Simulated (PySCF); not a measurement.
## acetic acid: bond dissociation enthalpies at several levels

Structure: `CC(=O)O` (C2H4O2). Optimised structure (Å), atoms numbered from 1:
```
C    -0.8214   -0.1295   -0.4842
C     0.4365    0.3488    0.1759
O     0.8554    1.4751    0.1592
O     1.0715   -0.6464    0.8153
H    -1.5078   -0.5354    0.2734
H    -1.2964    0.7010   -1.0170
H    -0.5894   -0.9466   -1.1823
H     1.8634   -0.2508    1.2110
```

All levels share the PBE0-D3(BJ)/def2-SVP structures and the PBE0-D3(BJ)/def2-SVP thermal terms; only the single-point energies (PySCF) change. Values are bond dissociation enthalpies (298 K, kJ/mol).

```csv
level,C1–C2,C1–H,O4–H,C2–O4,time
TPSS-D3(BJ)/def2-TZVP (grid 3),369,399,408,437,69 s
OPBE/def2-TZVP,374,397,408,454,36 s
HSE06/def2-TZVP,386,393,431,449,49 s
CAM-B3LYP-D3(BJ)/def2-TZVP,388,405,449,451,28 s
PBE0-D3(BJ)/ma-def2-TZVP,393,396,434,453,29 s
PBE0-D3(BJ)/pcseg-2,393,397,438,454,29 s
PBE0-D3(BJ)/def2-TZVP,393,396,434,455,–
PBE0-D3(BJ)/6-311+G**,395,397,436,450,16 s
M06/def2-TZVP (grid 3),398,404,447,467,65 s
ωB97X-D3(BJ)/def2-TZVP,402,408,450,453,29 s
PBE0-D3(BJ)/ma-def2-SVP,405,397,439,462,12 s
PBE0-D3(BJ)/def2-SVPD,406,398,440,465,16 s
PBE0-D3(BJ)/def2-SV(P),406,390,410,477,8.6 s
PBE0-D3(BJ)/6-31G*,407,400,419,470,8.3 s
PBE0-D3(BJ)/6-31G,421,396,419,435,6.5 s
```

Times are wall times for all single points of a level on 1 thread of Arm Neoverse V1, a shared host; the dash marks the run that also made the structures. HSE06, OPBE, TPSS ran on a slower path of this set-up, which computes the density-fitting integrals anew in every SCF cycle while the other levels store them. So the times needn't show the usual order of cost, and those levels read slower than they are.

The widest spread is that of C1–C2: 52 kJ/mol, from 369 to 421.

Caveats: the order of C1–C2 and C1–H is undecided: the gaps lie inside the method's error (some 10 kJ/mol, one structure a species); in free energy O4–H and C2–O4 (by 7.9 kJ/mol) differ by less than the method's error (some 10 kJ/mol), so that order is undecided; acyloxyl radicals have several close states, and functionals often give them a symmetry-broken structure, so values with them are uncertain; radicals beside a multiple bond are drawn in one resonance form, and their spin spreads.
